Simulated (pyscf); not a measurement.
Elementary routes open to •HC=CH–CH=CH₂ in the gas phase (doublet surface):
A. acetylene (HC≡CH) + vinyl (•HC=CH₂) (C–C broken; none formed)
B. cyclic C₄H₅ (SMILES [CH2]C1C=C1) [doublet] (none broken; C–C formed)

PySCF, gas phase, ωB97X-D3(BJ)/def2-SVP geometries. MP2 and CC: frozen core, UHF for open shells. ΔMP2 is the change of the MP2 total energy from the triple- to the quadruple-zeta basis.

Task: Rank the routes by free-energy barrier at 298 K, lowest first, for CCSD(T)/def2-TZVPP + ΔMP2(QZVPP) energies (ideal gas, 1 atm, RRHO with modes under 100 cm⁻¹ raised to 100, one conformer, R ln 2 for chiral ones without a mode under 150 cm⁻¹).

Result: B (101.6 kJ/mol), A (174.8 kJ/mol)

Route B is the fastest of these, ahead of the next by 73.2 kJ/mol. The most stable products are those of B (ΔG = +72.7 kJ/mol), so kinetics and thermodynamics agree. At 1200 K B is still the fastest. A: On the reactant side the descent ends in a point that may be a rotor saddle (no frequency run), 9.6 kJ/mol over the lowest minimum found and 199.2 kJ/mol under the saddle at ωB97X-D3(BJ)/def2-TZVP. B: On the reactant side the descent ends in a point that may be a rotor saddle (no frequency run), 9.1 kJ/mol over the lowest minimum found and 101.0 kJ/mol under the saddle at ωB97X-D3(BJ)/def2-TZVP. Only these routes are compared; each barrier is that of the saddle found, and lower ones may exist. The CCSD(T) − MP2 part came from the unnamed code, without density fitting, on the same reference. An open-shell T1 diagnostic exceeds 0.045. A UHF reference is spin-contaminated (<S²> up to 1.26), which harms MP2 most.
